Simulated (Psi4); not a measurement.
# CH4ClSi (SMILES [SiH3][CH]Cl) at UPBE0/def2-SVPD

Aim: the energy change on altering one bond length of CH4ClSi at UPBE0/def2-SVPD, from 2 runs. 

The results are computed with Psi4 1.11.

2 further runs of the same task are left out: 2 set aside as unsound or not needed.

### Step 1. The system as given

CH4ClSi has 7 atoms, charge 0, and is taken as a doublet. As SMILES, `[SiH3][CH]Cl`. The coordinates come from a GFN2-xTB relaxation.

Bond lengths: Si1–C2 1.858 Å, C2–Cl3 1.691 Å, Si1–H4 1.466 Å, Si1–H5 1.461 Å, Si1–H6 1.467 Å, C2–H7 1.079 Å. Angles: Si1–C2–Cl3 121.7°, Si1–C2–H7 125.3°, Cl3–C2–H7 113.0°, C2–Si1–H4 110.2°, C2–Si1–H5 105.7°, C2–Si1–H6 110.4°, H4–Si1–H5 111.3°, H4–Si1–H6 108.2°, H5–Si1–H6 111.1°.

### Step 2. A single-point energy at UPBE0/def2-SVPD

The input, ch4clsi.xyz:

```xyz
7
CH4ClSi
Si    -0.682180     0.341260    -0.284310
C      0.961750    -0.300430     0.296940
Cl     1.102660    -1.778310     1.107020
H     -1.302230    -0.615500    -1.205790
H     -0.398010     1.610760    -0.949180
H     -1.587970     0.533440     0.853480
H      1.905980     0.208770     0.181860
```

The input, job.py:

```python
import psi4

psi4.set_memory('1600 MB')
psi4.set_num_threads(1)
psi4.core.set_output_file('run.log', False)

with open('ch4clsi.xyz') as f:
    atoms = ''.join(f.readlines()[2:])
mol = psi4.geometry('0 2\n' + atoms + 'symmetry c1\nno_reorient\nno_com')

psi4.set_options({
    'basis': 'def2-SVPD',
    'reference': 'uks',
    'puream': True,
    'e_convergence': 1e-09,
    'd_convergence': 1e-08,
    'scf_type': 'pk',
    'dft_radial_points': 99,
    'dft_spherical_points': 590,
    'maxiter': 200,
})

E, wfn = psi4.energy('pbe0', return_wfn=True)
psi4.oeprop(wfn, 'MULLIKEN_CHARGES', 'DIPOLE', 'QUADRUPOLE', title='PBE0')
print('E =', round(E, 9))
```

Launch:

```bash
$ python job.py
```

run.log:

```text
[...]
  Running in c1 symmetry.
[...]
  Nuclear repulsion =  133.093511033195597
[...]
  Multiplicity = 2
[...]
  Nalpha       = 21
  Nbeta        = 20
[...]
    Number of basis functions: 103
[...]
   @UKS iter   1:  -789.43324665227476   -1.56913e-01   4.34061e-03 DIIS/ADIIS
[...]
   @UKS iter  12:  -789.55728070420571   -1.98952e-11   8.36196e-09 DIIS
[...]
   @S^2 Observed:                7.552047861E-01
[...]
    Orbital Energies [Eh]
    ---------------------
    Alpha Occupied:
       1A   -101.715321     2A    -66.248664     3A    -10.296846
       4A     -9.562197     5A     -7.302671     6A     -7.296447
       7A     -7.293395     8A     -5.339932     9A     -3.677411
      10A     -3.676872    11A     -3.676661    12A     -0.914819
      13A     -0.679577    14A     -0.558237    15A     -0.478072
      16A     -0.417921    17A     -0.413951    18A     -0.369267
      19A     -0.364634    20A     -0.320394    21A     -0.239203
    Alpha Virtual:
      22A      0.008652    23A      0.022386    24A      0.031004
      25A      0.054970    26A      0.055730    27A      0.061373
[...]
  @UKS Final Energy:  -789.55728070420571
   => Energetics <=
    Nuclear Repulsion Energy =            133.0935110331955968
    One-Electron Energy =               -1354.1737271558345128
    Two-Electron Energy =                 473.6178647379320523
    DFT Exchange-Correlation Energy =     -42.0949293194989522
    Empirical Dispersion Energy =           0.0000000000000000
    VV10 Nonlocal Energy =                  0.0000000000000000
    Total Energy =                       -789.5572807042058230
[...]
 Multipole Moments:
 ------------------------------------------------------------------------------------
     Multipole            Electronic (a.u.)      Nuclear  (a.u.)        Total (a.u.)
 ------------------------------------------------------------------------------------
 L = 1.  Multiply by 2.5417464519 to convert [e a0] to [Debye]
 Dipole X            :        -25.6254368           25.6680933            0.0426565
 Dipole Y            :         48.5595085          -48.2234297            0.3360788
 Dipole Z            :        -29.4608946           29.2926636           -0.1682310
 Magnitude           :                                                    0.3782463
 L = 2.  Multiply by 1.3450342976 to convert [e a0^2] to [Debye ang]
 Quadrupole XX       :       -170.1160750          145.4965364          -24.6195385
 Quadrupole XY       :        138.6299776         -137.9016866            0.7282910
[...]
  Mulliken Charges: (a.u.)
   Center  Symbol    Alpha    Beta     Spin     Total
       1    SI     7.06711  7.11660 -0.04949 -0.18371
       2     C     3.40466  2.44233  0.96233  0.15301
       3    CL     8.73369  8.63852  0.09517 -0.37220
       4     H     0.44370  0.41667  0.02704  0.13963
       5     H     0.43632  0.43847 -0.00215  0.12521
       6     H     0.44485  0.41531  0.02955  0.13984
       7     H     0.46966  0.53211 -0.06245 -0.00177
   Total alpha = 21.00000, Total beta = 20.00000, Total charge = -0.00000
```

The script printed:

```text
E = -789.557280704
```

Wall time 49 s (1 thread of AMD EPYC 7R43 (Zen 3), shared host); peak memory 0.7 GiB.

### Step 3. The distorted shape: energy and gradient at UPBE0/def2-SVPD

The input, input.json:

```json
{
 "schema_name": "qcschema_input",
 "schema_version": 1,
 "molecule": {
  "schema_name": "qcschema_molecule",
  "schema_version": 2,
  "symbols": ["Si", "C", "Cl", "H", "H", "H", "H"],
  "geometry": [-0.43332176, 0.46331171, -1.61227842, 2.67325571, -0.74930664, -0.51387511, 2.93953702, -3.54209509, 1.01695422, -1.60504644, -1.34470265, -3.35362325, 0.10368171, 2.86231903, -2.86870063, -3.00082839, 1.0080555, 1.61284345, 4.45759181, 0.2129419, -0.7313448],
  "molecular_charge": 0,
  "molecular_multiplicity": 2,
  "fix_symmetry": "c1",
  "fix_com": true,
  "fix_orientation": true
 },
 "driver": "gradient",
 "model": {
  "method": "pbe0",
  "basis": "def2-SVPD"
 },
 "keywords": {
  "reference": "uks",
  "puream": true,
  "e_convergence": 1e-09,
  "d_convergence": 1e-08,
  "scf_type": "pk",
  "dft_radial_points": 99,
  "dft_spherical_points": 590,
  "maxiter": 200,
  "scf_properties": ["QUADRUPOLE", "DIPOLE", "MULLIKEN_CHARGES"]
 }
}
```

Launch:

```bash
$ psi4 --qcschema input.json -n 1 --memory 1600MB
```

stdout:

```text
[...]
  Running in c1 symmetry.
[...]
  Nuclear repulsion =  130.824565050983409
[...]
  Multiplicity = 2
[...]
  Nalpha       = 21
  Nbeta        = 20
[...]
    Number of basis functions: 103
[...]
   @UKS iter   1:  -789.34313680273738   -2.08218e-01   4.60802e-03 ADIIS/DIIS
[...]
   @UKS iter  15:  -789.49102727375794   -8.64020e-12   8.97492e-09 DIIS
[...]
   @S^2 Observed:                7.690219885E-01
[...]
    Orbital Energies [Eh]
    ---------------------
    Alpha Occupied:
       1A   -101.721812     2A    -66.285624     3A    -10.309895
       4A     -9.568711     5A     -7.309265     6A     -7.302951
       7A     -7.299808     8A     -5.370465     9A     -3.708501
      10A     -3.707564    11A     -3.706952    12A     -0.921681
      13A     -0.686771    14A     -0.553211    15A     -0.485913
      16A     -0.424030    17A     -0.414296    18A     -0.378455
      19A     -0.328152    20A     -0.310902    21A     -0.245260
    Alpha Virtual:
      22A     -0.046598    23A      0.006023    24A      0.020266
      25A      0.040732    26A      0.052652    27A      0.058552
[...]
  @UKS Final Energy:  -789.49102727375794
   => Energetics <=
    Nuclear Repulsion Energy =            130.8245650509834093
    One-Electron Energy =               -1349.1818247514288487
    Two-Electron Energy =                 470.8646640981712608
    DFT Exchange-Correlation Energy =     -41.9984316714837504
    Empirical Dispersion Energy =           0.0000000000000000
    VV10 Nonlocal Energy =                  0.0000000000000000
    Total Energy =                       -789.4910272737579362
[...]
 Multipole Moments:
 ------------------------------------------------------------------------------------
     Multipole            Electronic (a.u.)      Nuclear  (a.u.)        Total (a.u.)
 ------------------------------------------------------------------------------------
 L = 1.  Multiply by 2.5417464519 to convert [e a0] to [Debye]
 Dipole X            :        -59.5579029           59.9005576            0.3426547
 Dipole Y            :         55.6992396          -55.4864787            0.2127610
 Dipole Z            :         13.2682491          -13.7077520           -0.4395030
 Magnitude           :                                                    0.5965252
 L = 2.  Multiply by 1.3450342976 to convert [e a0^2] to [Debye ang]
 Quadrupole XX       :       -249.1931877          223.8634689          -25.3297188
 Quadrupole XY       :        192.6119817         -191.4559593            1.1560224
[...]
  Mulliken Charges: (a.u.)
   Center  Symbol    Alpha    Beta     Spin     Total
       1    SI     6.94487  7.10842 -0.16355 -0.05329
       2     C     3.37172  2.45939  0.91234  0.16889
       3    CL     8.72712  8.63071  0.09641 -0.35783
       4     H     0.44504  0.42622  0.01883  0.12874
       5     H     0.43929  0.43990 -0.00061  0.12081
       6     H     0.60714  0.41112  0.19602 -0.01825
       7     H     0.46483  0.52425 -0.05942  0.01092
   Total alpha = 21.00000, Total beta = 20.00000, Total charge = -0.00000
[...]
  -Total Gradient:
     Atom            X                  Y                   Z
    ------   -----------------  -----------------  -----------------
       1        0.021035402179    -0.002439901827    -0.051410754581
       2        0.015939573971    -0.001892926767     0.002746504101
       3       -0.000894968919     0.009169550731    -0.004254879956
       4        0.007327944746     0.005765097175     0.002172114508
       5        0.001656537263    -0.010775988168     0.003366255365
       6       -0.037028807628     0.007580781476     0.047109677220
       7       -0.008037325689    -0.007404264694     0.000269300760
[...]
```

The result, in JSON:

```text
{
 "driver": "gradient",
 "model": {
  "method": "pbe0",
  "basis": "def2-SVPD"
 },
 "success": true,
 "return_result": [0.021035402178742654, -0.0024399018269555747, -0.051410754580655235, 0.0159395739713937, -0.001892926767400091, 0.0027465041011459426, -0.0008949689187141147, 0.009169550731114695, -0.004254879956331059, 0.0073279447456178, 0.005765097175448056, 0.002172114508097081, 0.0016565372628461299, -0.01077598816844473, 0.0033662553654845925, -0.03702880762843393, 0.0075807814757915945, 0.04710967721976105, -0.008037325688546204, -0.007404264693878504, 0.00026930075997804934],
 "properties": {
  "calcinfo_nbasis": 103,
  "calcinfo_nmo": 103,
  "calcinfo_nalpha": 21,
  "calcinfo_nbeta": 20,
  "calcinfo_natom": 7,
  "nuclear_repulsion_energy": 130.8245650509834,
  "return_energy": -789.4910272737579,
  "return_gradient": [0.021035402178742654, -0.0024399018269555747, -0.051410754580655235, 0.0159395739713937, -0.001892926767400091, 0.0027465041011459426, -0.0008949689187141147, 0.009169550731114695, -0.004254879956331059, 0.0073279447456178, 0.005765097175448056, 0.002172114508097081, 0.0016565372628461299, -0.01077598816844473, 0.0033662553654845925, -0.03702880762843393, 0.0075807814757915945, 0.04710967721976105, -0.008037325688546204, -0.007404264693878504, 0.00026930075997804934],
  "scf_one_electron_energy": -1349.1818247514288,
  "scf_two_electron_energy": 470.86466409817126,
  "scf_xc_energy": -41.99843167148375,
  "scf_dipole_moment": [0.3426547149193553, 0.2127609630081082, -0.4395029687013743],
  "scf_total_energy": -789.4910272737579,
  "scf_total_gradient": [0.021035402178742654, -0.0024399018269555747, -0.051410754580655235, 0.0159395739713937, -0.001892926767400091, 0.0027465041011459426, -0.0008949689187141147, 0.009169550731114695, -0.004254879956331059, 0.0073279447456178, 0.005765097175448056, 0.002172114508097081, 0.0016565372628461299, -0.01077598816844473, 0.0033662553654845925, -0.03702880762843393, 0.0075807814757915945, 0.04710967721976105, -0.008037325688546204, -0.007404264693878504, 0.00026930075997804934],
  "scf_iterations": 15
 }
}
```

Wall time 76 s (1 thread of AMD EPYC 7R43 (Zen 3), shared host); peak memory 0.69 GiB.

### Step 4. Summary of results

Level: UPBE0/def2-SVPD.

| quantity | value |
| --- | --- |
| first shape: total energy | -789.55728 Eh |
| first shape: dipole moment | 0.96 D |
| first shape: HOMO energy (highest over α and β) | -6.51 eV |
| first shape: LUMO energy (lowest over α and β) | -2.42 eV |
| first shape: ⟨S²⟩ | 0.755 |
| distorted shape: total energy | -789.49103 Eh |
| distorted shape: dipole moment | 1.52 D |
| distorted shape: HOMO energy (highest over α and β) | -6.67 eV |
| distorted shape: LUMO energy (lowest over α and β) | -2.94 eV |
| distorted shape: ⟨S²⟩ | 0.769 |
| distorted shape: largest force on an atom | 3.106 eV/Å |
| energy change with the Si1–H6 bond stretched from 1.467 to 2.200 Å | 1.803 eV |

In words: With the Si1–H6 bond stretched from 1.467 to 2.200 Å the energy rises by 1.80 eV (174 kJ/mol). The first shape isn't relaxed at this level, so the change isn't measured from a minimum.
